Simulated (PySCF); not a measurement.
**Solver options tried on AlS**

Aim: find out which solver settings change the answer for AlS.

Method: method and basis as typed in the scripts; program: PySCF 2.14.0.

1 further run of the same task is left out (it didn't finish).

### 1 Starting geometry

AlS: 2 atoms, charge 0, spin multiplicity 2.

Bond lengths: Al1–S2 2.256 Å.

### 2 The base run

Input file input.py:

```python
from pyscf import gto, scf
from pyscf.geomopt.geometric_solver import optimize

mol = gto.M(
    atom='Al 0 0 0; S 0 0 2.256',
    basis='cc-pvdz-dk',
    charge=0,
    spin=1,
    verbose=4,
)
mf = scf.UHF(mol)
mf = mf.sfx2c1e()
mf = mf.density_fit(auxbasis='def2-universal-jkfit')
mf.kernel()
mol_eq = optimize(mf, maxsteps=30)
print('optimised geometry (angstrom)')
print(mol_eq.tostring('raw'))
print('orbital energies (hartree):', [e[max(0, n-3):n+3].round(4) for e, n in zip(mf.mo_energy, mol.nelec)])
```

Command:

```
python input.py
```

The log of this run is left out.

It gives: at the starting geometry E(SCF) = -640.960203 Eh, 14 cycles, ⟨S²⟩ = 0.810, optimised bond 2.043 Å in 7 steps; the optimisation lowers the energy by 0.252 eV.

### 3 Damping 0.5

Edit 1 changes damping: none → 0.5.

input.py, as its differences from that of step 2:

```diff
@@ -13,2 +13,4 @@
 mf = mf.density_fit(auxbasis='def2-universal-jkfit')
+mf.damp = 0.5
+mf.diis_start_cycle = 8
 mf.kernel()
```

Command:

```
python input.py
```

What it wrote:

```text
PySCF version 2.14.0

[INPUT] verbose = 4
[INPUT] num. atoms = 2
[INPUT] num. electrons = 29
[INPUT] charge = 0
[INPUT] spin (= nelec alpha-beta = 2S) = 1
[INPUT] symmetry False subgroup None
[INPUT] Mole.unit = angstrom
[INPUT] Symbol           X                Y                Z      unit          X                Y                Z       unit  Magmom
[INPUT]  1 Al     0.000000000000   0.000000000000   0.000000000000 AA    0.000000000000   0.000000000000   0.000000000000 Bohr   0.0
[INPUT]  2 S      0.000000000000   0.000000000000   2.256000000000 AA    0.000000000000   0.000000000000   4.263222137019 Bohr   0.0

nuclear repulsion = 48.7893882408511
number of shells = 10
number of NR pGTOs = 82
number of NR cGTOs = 36
basis = cc-pvdz-dk
ecp = {}

******** <class 'pyscf.df.df_jk.DFsfX2C1eUHF'> ********
method = DFsfX2C1eUHF
initial guess = minao
damping factor = 0.5
level_shift factor = 0
DIIS = <class 'pyscf.scf.diis.CDIIS'>
diis_start_cycle = 8
diis_space = 8
diis_damp = 0
SCF conv_tol = 1e-09
SCF conv_tol_grad = None
SCF max_cycles = 50
direct_scf = False
number electrons alpha = 15  beta = 14

******** <class 'pyscf.x2c.sfx2c1e.SpinFreeX2CHelper'> ********
approx = 1e
xuncontract = 1
Set gradient conv threshold to 3.16228e-05
******** <class 'pyscf.df.df.DF'> ********
auxbasis = def2-universal-jkfit
init E= -640.789119369922
[... the frontier-level lines of each cycle are left out ...]

cycle= 1 E= -640.865616910155  delta_E= -0.0765  |g|= 0.278  |ddm|= 0.845
cycle= 2 E= -640.948018832447  delta_E= -0.0824  |g|= 0.0747  |ddm|= 0.347
cycle= 3 E= -640.954337549897  delta_E= -0.00632  |g|= 0.049  |ddm|= 0.0887
cycle= 4 E= -640.956822462579  delta_E= -0.00248  |g|= 0.0349  |ddm|= 0.0477
cycle= 5 E= -640.958138280788  delta_E= -0.00132  |g|= 0.0257  |ddm|= 0.0319
cycle= 6 E= -640.958884391167  delta_E= -0.000746  |g|= 0.0194  |ddm|= 0.0228
cycle= 7 E= -640.959327536863  delta_E= -0.000443  |g|= 0.0149  |ddm|= 0.017
cycle= 8 E= -640.959809738021  delta_E= -0.000482  |g|= 0.00857  |ddm|= 0.0261
cycle= 9 E= -640.95999225358  delta_E= -0.000183  |g|= 0.00545  |ddm|= 0.0156
cycle= 10 E= -640.960143992749  delta_E= -0.000152  |g|= 0.00228  |ddm|= 0.0242
cycle= 11 E= -640.960194330556  delta_E= -5.03e-05  |g|= 0.000985  |ddm|= 0.0169
cycle= 12 E= -640.960202659336  delta_E= -8.33e-06  |g|= 0.000343  |ddm|= 0.00824
cycle= 13 E= -640.960203028245  delta_E= -3.69e-07  |g|= 0.000131  |ddm|= 0.00143
cycle= 14 E= -640.960203094028  delta_E= -6.58e-08  |g|= 7.4e-05  |ddm|= 0.000436
cycle= 15 E= -640.960203126245  delta_E= -3.22e-08  |g|= 4.98e-05  |ddm|= 0.000291
cycle= 16 E= -640.960203148069  delta_E= -2.18e-08  |g|= 2.17e-05  |ddm|= 0.000349
cycle= 17 E= -640.960203151369  delta_E= -3.3e-09  |g|= 8.8e-06  |ddm|= 0.000148
cycle= 18 E= -640.960203151695  delta_E= -3.26e-10  |g|= 3.34e-06  |ddm|= 4.76e-05
Extra cycle  E= -640.960203151716  delta_E= -2.16e-11  |g|= 2.02e-06  |ddm|= 5.25e-06
converged SCF energy = -640.960203151716  <S^2> = 0.81030336  2S+1 = 2.0594207
Create scanner for <class 'pyscf.df.grad.uhf.Gradients'>
Create scanner for <class 'pyscf.df.df_jk.DFsfX2C1eUHF'>
input.py

Current date and time:

#|     Arguments passed to driver run_optimizer():      |#
logIni                    <dir>
maxiter                   30
----------------------------------------------------------
Custom engine selected.
Bonds will be generated from interatomic distances less than 1.20 times sum of covalent radii
6 internal coordinates being used (instead of 6 Cartesians)
Internal coordinate system (atoms numbered from 1):
Distance 1-2
Translation-X 1-2
Translation-Y 1-2
Translation-Z 1-2
Rotation-A 1-2
Rotation-B 1-2
Rotation-C 1-2
> ===== Optimization Info: ====
> Job type: Energy minimization
> Maximum number of optimization cycles: 30
> Initial / maximum trust radius (Angstrom): 0.100 / 0.300
> Convergence Criteria:
> Will converge when all 5 criteria are reached:
>  |Delta-E| < 1.00e-06
>  RMS-Grad  < 3.00e-04
>  Max-Grad  < 4.50e-04
>  RMS-Disp  < 1.20e-03
>  Max-Disp  < 1.80e-03
> === End Optimization Info ===

Geometry optimization cycle 1
Cartesian coordinates (Angstrom)
 Atom        New coordinates             dX        dY        dZ
  Al   0.000000   0.000000   0.000000    0.000000  0.000000  0.000000
   S   0.000000   0.000000   2.256000    0.000000  0.000000  0.000000

WARN: Mole.unit (angstrom) is changed to Bohr

New geometry
   1 Al     0.000000000000   0.000000000000   0.000000000000 AA    0.000000000000   0.000000000000   0.000000000000 Bohr
   2 S      0.000000000000   0.000000000000   2.256000000000 AA    0.000000000000   0.000000000000   4.263222137019 Bohr

******** <class 'pyscf.scf.hf.DFsfX2C1eUHF_Scanner'> ********
method = DFsfX2C1eUHF_Scanner
initial guess = minao
damping factor = 0.5
level_shift factor = 0
DIIS = <class 'pyscf.scf.diis.CDIIS'>
diis_start_cycle = 8
diis_space = 8
diis_damp = 0
SCF conv_tol = 1e-09
SCF conv_tol_grad = None
SCF max_cycles = 50
direct_scf = False
number electrons alpha = 15  beta = 14

******** <class 'pyscf.x2c.sfx2c1e.SpinFreeX2CHelper'> ********
approx = 1e
xuncontract = 1
Set gradient conv threshold to 3.16228e-05
******** <class 'pyscf.df.df.DF'> ********
auxbasis = def2-universal-jkfit
init E= -640.960203151716
cycle= 1 E= -640.960203151724  delta_E= -8.19e-12  |g|= 1.27e-06  |ddm|= 3.2e-06
Extra cycle  E= -640.960203151728  delta_E= -3.18e-12  |g|= 8.29e-07  |ddm|= 2.03e-06
converged SCF energy = -640.960203151728  <S^2> = 0.81030373  2S+1 = 2.059421

******** <class 'pyscf.grad.rhf.Gradients_Scanner'> for <class 'pyscf.scf.hf.DFsfX2C1eUHF_Scanner'> ********
unit = Eh/Bohr
--------------- DFsfX2C1eUHF_Scanner gradients ---------------
         x                y                z
0 Al     0.0000000000    -0.0000000000    -0.0357302160
1 S    -0.0000000000     0.0000000000     0.0357302160
----------------------------------------------
cycle 1: E = -640.960203152  dE = -640.96  norm(grad) = 0.0505302
Step    0 : Gradient = 3.573e-02/3.573e-02 (rms/max) Energy = -640.9602031517
Hessian Eigenvalues: 5.00000e-02 5.00000e-02 5.00000e-02 ... 5.00000e-02 5.00000e-02 1.63913e-01

Geometry optimization cycle 2
Cartesian coordinates (Angstrom)
 Atom        New coordinates             dX        dY        dZ
  Al  -0.000000   0.000000   0.057676   -0.000000  0.000000  0.057676
   S   0.000000  -0.000000   2.198324    0.000000 -0.000000 -0.057676
New geometry
   1 Al    -0.000000000111   0.000000000057   0.057675730896 AA   -0.000000000209   0.000000000109   0.108991335427 Bohr
   2 S      0.000000000111  -0.000000000057   2.198324269104 AA    0.000000000209  -0.000000000108   4.154230801591 Bohr

******** <class 'pyscf.scf.hf.DFsfX2C1eUHF_Scanner'> ********
method = DFsfX2C1eUHF_Scanner
initial guess = minao
damping factor = 0.5
level_shift factor = 0
DIIS = <class 'pyscf.scf.diis.CDIIS'>
diis_start_cycle = 8
diis_space = 8
diis_damp = 0
SCF conv_tol = 1e-09
SCF conv_tol_grad = None
SCF max_cycles = 50
direct_scf = False
number electrons alpha = 15  beta = 14

******** <class 'pyscf.x2c.sfx2c1e.SpinFreeX2CHelper'> ********
approx = 1e
xuncontract = 1
Set gradient conv threshold to 3.16228e-05
******** <class 'pyscf.df.df.DF'> ********
auxbasis = def2-universal-jkfit
init E= -641.010783321094
cycle= 1 E= -640.965241972892  delta_E= 0.0455  |g|= 0.022  |ddm|= 0.0632
cycle= 2 E= -640.965787622388  delta_E= -0.000546  |g|= 0.0109  |ddm|= 0.0205
cycle= 3 E= -640.966002013442  delta_E= -0.000214  |g|= 0.00875  |ddm|= 0.0117
cycle= 4 E= -640.966155101877  delta_E= -0.000153  |g|= 0.00779  |ddm|= 0.00968
cycle= 5 E= -640.966278602732  delta_E= -0.000124  |g|= 0.00708  |ddm|= 0.00862
cycle= 6 E= -640.966381163807  delta_E= -0.000103  |g|= 0.00648  |ddm|= 0.00782
cycle= 7 E= -640.966467223096  delta_E= -8.61e-05  |g|= 0.00596  |ddm|= 0.00714
cycle= 8 E= -640.966606238696  delta_E= -0.000139  |g|= 0.00501  |ddm|= 0.0131
cycle= 9 E= -640.966704311915  delta_E= -9.81e-05  |g|= 0.00422  |ddm|= 0.011
cycle= 10 E= -640.966944396691  delta_E= -0.00024  |g|= 0.00074  |ddm|= 0.0569
cycle= 11 E= -640.966945413083  delta_E= -1.02e-06  |g|= 0.000575  |ddm|= 0.000996
cycle= 12 E= -640.966946766149  delta_E= -1.35e-06  |g|= 0.000404  |ddm|= 0.00198
cycle= 13 E= -640.966947621375  delta_E= -8.55e-07  |g|= 0.000212  |ddm|= 0.00162
cycle= 14 E= -640.966948032617  delta_E= -4.11e-07  |g|= 8.68e-05  |ddm|= 0.0016
cycle= 15 E= -640.966948089992  delta_E= -5.74e-08  |g|= 2.17e-05  |ddm|= 0.000718
cycle= 16 E= -640.966948091838  delta_E= -1.85e-09  |g|= 4.57e-06  |ddm|= 0.000112
cycle= 17 E= -640.966948091897  delta_E= -5.9e-11  |g|= 1.41e-06  |ddm|= 1.82e-05
Extra cycle  E= -640.966948091901  delta_E= -3.87e-12  |g|= 7.46e-07  |ddm|= 3.09e-06
converged SCF energy = -640.966948091901  <S^2> = 0.79038412  2S+1 = 2.0399844

******** <class 'pyscf.grad.rhf.Gradients_Scanner'> for <class 'pyscf.scf.hf.DFsfX2C1eUHF_Scanner'> ********
unit = Eh/Bohr
--------------- DFsfX2C1eUHF_Scanner gradients ---------------
         x                y                z
0 Al     0.0000000000     0.0000000000    -0.0243213060
1 S    -0.0000000000    -0.0000000000     0.0243213060
----------------------------------------------
cycle 2: E = -640.966948092  dE = -0.00674494  norm(grad) = 0.0343955
Step    1 : Displace = 5.768e-02/5.768e-02 (rms/max) Trust = 1.000e-01 (=) Grad = 2.432e-02/2.432e-02 (rms/max) E (change) = -640.9669480919 (-6.745e-03) Quality = 1.732
Hessian Eigenvalues: 5.00000e-02 5.00000e-02 5.00000e-02 ... 5.00000e-02 5.00000e-02 5.23386e-02

Geometry optimization cycle 3
Cartesian coordinates (Angstrom)
 Atom        New coordinates             dX        dY        dZ
  Al  -0.000000  -0.000000   0.180628   -0.000000 -0.000000  0.122952
   S   0.000000   0.000000   2.075372    0.000000  0.000000 -0.122952
New geometry
   1 Al    -0.000000000688  -0.000000000098   0.180627800360 AA   -0.000000001300  -0.000000000185   0.341337073164 Bohr
   2 S      0.000000000688   0.000000000098   2.075372199639 AA    0.000000001300   0.000000000185   3.921885063854 Bohr

******** <class 'pyscf.scf.hf.DFsfX2C1eUHF_Scanner'> ********
method = DFsfX2C1eUHF_Scanner
initial guess = minao
damping factor = 0.5
level_shift factor = 0
DIIS = <class 'pyscf.scf.diis.CDIIS'>
diis_start_cycle = 8
diis_space = 8
diis_damp = 0
SCF conv_tol = 1e-09
SCF conv_tol_grad = None
SCF max_cycles = 50
direct_scf = False
number electrons alpha = 15  beta = 14

******** <class 'pyscf.x2c.sfx2c1e.SpinFreeX2CHelper'> ********
approx = 1e
xuncontract = 1
Set gradient conv threshold to 3.16228e-05
******** <class 'pyscf.df.df.DF'> ********
auxbasis = def2-universal-jkfit
init E= -641.076111466027
cycle= 1 E= -640.952884508067  delta_E= 0.123  |g|= 0.047  |ddm|= 0.144
cycle= 2 E= -640.95526484399  delta_E= -0.00238  |g|= 0.0236  |ddm|= 0.0427
cycle= 3 E= -640.95617066029  delta_E= -0.000906  |g|= 0.0185  |ddm|= 0.0246
cycle= 4 E= -640.956788871202  delta_E= -0.000618  |g|= 0.0161  |ddm|= 0.02
cycle= 5 E= -640.957265390915  delta_E= -0.000477  |g|= 0.0142  |ddm|= 0.0174
cycle= 6 E= -640.957643117995  delta_E= -0.000378  |g|= 0.0127  |ddm|= 0.0154
cycle= 7 E= -640.957945137966  delta_E= -0.000302  |g|= 0.0114  |ddm|= 0.0137
cycle= 8 E= -640.958402101316  delta_E= -0.000457  |g|= 0.00909  |ddm|= 0.0243
cycle= 9 E= -640.958689752451  delta_E= -0.000288  |g|= 0.00726  |ddm|= 0.0191
cycle= 10 E= -640.959176907272  delta_E= -0.000487  |g|= 0.00241  |ddm|= 0.0671
cycle= 11 E= -640.959187361491  delta_E= -1.05e-05  |g|= 0.00182  |ddm|= 0.0045
cycle= 12 E= -640.959205648818  delta_E= -1.83e-05  |g|= 0.00128  |ddm|= 0.00839
cycle= 13 E= -640.959213965548  delta_E= -8.32e-06  |g|= 0.000578  |ddm|= 0.00693
cycle= 14 E= -640.959216510284  delta_E= -2.54e-06  |g|= 0.000151  |ddm|= 0.00436
cycle= 15 E= -640.959216644701  delta_E= -1.34e-07  |g|= 2.64e-05  |ddm|= 0.0011
cycle= 16 E= -640.959216646899  delta_E= -2.2e-09  |g|= 6.17e-06  |ddm|= 0.000128
[...]
O = -0.0366863188759778
cycle= 15 E= -640.969446966304  delta_E= -1.05e-09  |g|= 4.94e-06  |ddm|= 7.81e-05
cycle= 16 E= -640.969446966398  delta_E= -9.45e-11  |g|= 1.33e-06  |ddm|= 3.04e-05
Extra cycle  E= -640.969446966399  delta_E= -1.36e-12  |g|= 7.04e-07  |ddm|= 2.86e-06
converged SCF energy = -640.969446966399  <S^2> = 0.77377105  2S+1 = 2.0236314

******** <class 'pyscf.grad.rhf.Gradients_Scanner'> for <class 'pyscf.scf.hf.DFsfX2C1eUHF_Scanner'> ********
unit = Eh/Bohr
--------------- DFsfX2C1eUHF_Scanner gradients ---------------
         x                y                z
0 Al    -0.0000000000    -0.0000000000    -0.0035316541
1 S     0.0000000000     0.0000000000     0.0035316541
----------------------------------------------
cycle 5: E = -640.969446966  dE = -0.000202718  norm(grad) = 0.00499451
Step    4 : Displace = 1.797e-02/1.797e-02 (rms/max) Trust = 6.148e-02 (=) Grad = 3.532e-03/3.532e-03 (rms/max) E (change) = -640.9694469664 (-2.027e-04) Quality = 0.594
Hessian Eigenvalues: 5.00000e-02 5.00000e-02 5.00000e-02 ... 5.00000e-02 5.00000e-02 1.99914e-01

Geometry optimization cycle 6
Cartesian coordinates (Angstrom)
 Atom        New coordinates             dX        dY        dZ
  Al  -0.000000   0.000000   0.105855    0.000000  0.000000  0.004674
   S   0.000000  -0.000000   2.150145   -0.000000 -0.000000 -0.004674
New geometry
   1 Al    -0.000000000221   0.000000000083   0.105855262589 AA   -0.000000000417   0.000000000158   0.200037455138 Bohr
   2 S      0.000000000221  -0.000000000083   2.150144737414 AA    0.000000000417  -0.000000000157   4.063184681888 Bohr

******** <class 'pyscf.scf.hf.DFsfX2C1eUHF_Scanner'> ********
method = DFsfX2C1eUHF_Scanner
initial guess = minao
damping factor = 0.5
level_shift factor = 0
DIIS = <class 'pyscf.scf.diis.CDIIS'>
diis_start_cycle = 8
diis_space = 8
diis_damp = 0
SCF conv_tol = 1e-09
SCF conv_tol_grad = None
SCF max_cycles = 50
direct_scf = False
number electrons alpha = 15  beta = 14

******** <class 'pyscf.x2c.sfx2c1e.SpinFreeX2CHelper'> ********
approx = 1e
xuncontract = 1
Set gradient conv threshold to 3.16228e-05
******** <class 'pyscf.df.df.DF'> ********
auxbasis = def2-universal-jkfit
init E= -640.973604797157
cycle= 1 E= -640.969470818006  delta_E= 0.00413  |g|= 0.00202  |ddm|= 0.00536
cycle= 2 E= -640.969474857966  delta_E= -4.04e-06  |g|= 0.000912  |ddm|= 0.00177
cycle= 3 E= -640.969476155601  delta_E= -1.3e-06  |g|= 0.000691  |ddm|= 0.000915
cycle= 4 E= -640.969477022756  delta_E= -8.67e-07  |g|= 0.000598  |ddm|= 0.000734
cycle= 5 E= -640.969477700685  delta_E= -6.78e-07  |g|= 0.000535  |ddm|= 0.000645
cycle= 6 E= -640.96947825241  delta_E= -5.52e-07  |g|= 0.000484  |ddm|= 0.000579
cycle= 7 E= -640.969478708574  delta_E= -4.56e-07  |g|= 0.000441  |ddm|= 0.000525
cycle= 8 E= -640.969479435293  delta_E= -7.27e-07  |g|= 0.000367  |ddm|= 0.000955
cycle= 9 E= -640.969479940046  delta_E= -5.05e-07  |g|= 0.000308  |ddm|= 0.000791
cycle= 10 E= -640.96948114646  delta_E= -1.21e-06  |g|= 8.96e-05  |ddm|= 0.00366
cycle= 11 E= -640.969481211272  delta_E= -6.48e-08  |g|= 5e-05  |ddm|= 0.000552
cycle= 12 E= -640.969481234921  delta_E= -2.36e-08  |g|= 2.3e-05  |ddm|= 0.000399
cycle= 13 E= -640.969481237932  delta_E= -3.01e-09  |g|= 9.57e-06  |ddm|= 0.000124
cycle= 14 E= -640.969481238641  delta_E= -7.08e-10  |g|= 3.78e-06  |ddm|= 7.55e-05
Extra cycle  E= -640.969481238668  delta_E= -2.76e-11  |g|= 2.12e-06  |ddm|= 7.38e-06
converged SCF energy = -640.969481238668  <S^2> = 0.77244854  2S+1 = 2.0223239

******** <class 'pyscf.grad.rhf.Gradients_Scanner'> for <class 'pyscf.scf.hf.DFsfX2C1eUHF_Scanner'> ********
unit = Eh/Bohr
--------------- DFsfX2C1eUHF_Scanner gradients ---------------
         x                y                z
0 Al    -0.0000000000     0.0000000000    -0.0003117653
1 S     0.0000000000    -0.0000000000     0.0003117653
----------------------------------------------
cycle 6: E = -640.969481239  dE = -3.42723e-05  norm(grad) = 0.000440903
Step    5 : Displace = 4.674e-03/4.674e-03 (rms/max) Trust = 6.148e-02 (=) Grad = 3.118e-04/3.118e-04 (rms/max) E (change) = -640.9694812387 (-3.427e-05) Quality = 1.099
Hessian Eigenvalues: 5.00000e-02 5.00000e-02 5.00000e-02 ... 5.00000e-02 5.00000e-02 1.82266e-01

Geometry optimization cycle 7
Cartesian coordinates (Angstrom)
 Atom        New coordinates             dX        dY        dZ
  Al  -0.000000   0.000000   0.106308    0.000000 -0.000000  0.000453
   S   0.000000  -0.000000   2.149692   -0.000000  0.000000 -0.000453
New geometry
   1 Al    -0.000000000155   0.000000000047   0.106307840439 AA   -0.000000000292   0.000000000089   0.200892703324 Bohr
   2 S      0.000000000155  -0.000000000047   2.149692159564 AA    0.000000000292  -0.000000000089   4.062329433701 Bohr

******** <class 'pyscf.scf.hf.DFsfX2C1eUHF_Scanner'> ********
method = DFsfX2C1eUHF_Scanner
initial guess = minao
damping factor = 0.5
level_shift factor = 0
DIIS = <class 'pyscf.scf.diis.CDIIS'>
diis_start_cycle = 8
diis_space = 8
diis_damp = 0
SCF conv_tol = 1e-09
SCF conv_tol_grad = None
SCF max_cycles = 50
direct_scf = False
number electrons alpha = 15  beta = 14

******** <class 'pyscf.x2c.sfx2c1e.SpinFreeX2CHelper'> ********
approx = 1e
xuncontract = 1
Set gradient conv threshold to 3.16228e-05
******** <class 'pyscf.df.df.DF'> ********
auxbasis = def2-universal-jkfit
init E= -640.969881008812
cycle= 1 E= -640.969481400741  delta_E= 0.0004  |g|= 0.000196  |ddm|= 0.000519
cycle= 2 E= -640.969481438726  delta_E= -3.8e-08  |g|= 8.8e-05  |ddm|= 0.000171
cycle= 3 E= -640.969481450746  delta_E= -1.2e-08  |g|= 6.65e-05  |ddm|= 8.8e-05
cycle= 4 E= -640.969481458738  delta_E= -7.99e-09  |g|= 5.74e-05  |ddm|= 7.04e-05
cycle= 5 E= -640.969481464973  delta_E= -6.24e-09  |g|= 5.13e-05  |ddm|= 6.18e-05
cycle= 6 E= -640.969481470044  delta_E= -5.07e-09  |g|= 4.64e-05  |ddm|= 5.55e-05
cycle= 7 E= -640.969481474236  delta_E= -4.19e-09  |g|= 4.23e-05  |ddm|= 5.03e-05
cycle= 8 E= -640.969481480917  delta_E= -6.68e-09  |g|= 3.52e-05  |ddm|= 9.15e-05
cycle= 9 E= -640.969481485566  delta_E= -4.65e-09  |g|= 2.96e-05  |ddm|= 7.58e-05
cycle= 10 E= -640.969481496766  delta_E= -1.12e-08  |g|= 8.75e-06  |ddm|= 0.000352
cycle= 11 E= -640.969481497397  delta_E= -6.32e-10  |g|= 4.78e-06  |ddm|= 5.64e-05
Extra cycle  E= -640.969481497469  delta_E= -7.16e-11  |g|= 3.89e-06  |ddm|= 9.01e-06
converged SCF energy = -640.969481497469  <S^2> = 0.77232847  2S+1 = 2.0222052

******** <class 'pyscf.grad.rhf.Gradients_Scanner'> for <class 'pyscf.scf.hf.DFsfX2C1eUHF_Scanner'> ********
unit = Eh/Bohr
--------------- DFsfX2C1eUHF_Scanner gradients ---------------
         x                y                z
0 Al    -0.0000000000     0.0000000000     0.0000119723
1 S     0.0000000000    -0.0000000000    -0.0000119723
----------------------------------------------
cycle 7: E = -640.969481497  dE = -2.588e-07  norm(grad) = 1.69313e-05
Step    6 : Displace = 4.526e-04/4.526e-04 (rms/max) Trust = 8.694e-02 (+) Grad = 1.197e-05/1.197e-05 (rms/max) E (change) = -640.9694814975 (-2.588e-07) Quality = 0.971
Hessian Eigenvalues: 5.00000e-02 5.00000e-02 5.00000e-02 ... 5.00000e-02 5.00000e-02 1.82266e-01
Converged! =D

    #| If this code has benefited your research, please support us by citing: |#
    #| Wang, L.-P.; Song, C.C. (2016) "Geometry optimization made simple with |#
    #| translation and rotation coordinates", J. Chem, Phys. 144, 214108.     |#
    #|                                     |#
optimised geometry (angstrom)
Al         -0.00000000        0.00000000        0.10630784
S           0.00000000       -0.00000000        2.14969216
orbital energies (hartree): [array([-0.3702, -0.3475, -0.3475,  0.0256,  0.0256,  0.115 ]), array([-0.4046, -0.3309, -0.3309, -0.034 ,  0.0385,  0.0385])]
```

It took 4.2 s on 1 thread, shared host.

Outcome: at the starting geometry E(SCF) = -640.960203 Eh (no change), 18 cycles, ⟨S²⟩ = 0.810, optimised bond 2.043 Å in 7 steps; the optimisation lowers the energy by 0.252 eV.

The script also starts DIIS later, which adds to the count of cycles.

Relaxation path: (the energy doesn't fall at every step)

| step | energy from step 1 (hartree) |
| --- | --- |
| 1 | 0.000000 |
| 2 | -0.006745 |
| 3 | 0.000987 |
| 4 | -0.009041 |
| 5 | -0.009244 |
| 6 | -0.009278 |
| 7 | -0.009278 |

The bond:

| bond | before (Å) | after (Å) | change (Å) |
| --- | --- | --- | --- |
| Al1–S2 | 2.256 | 2.043 | -0.213 |

(Continued in part 2 of 4.)
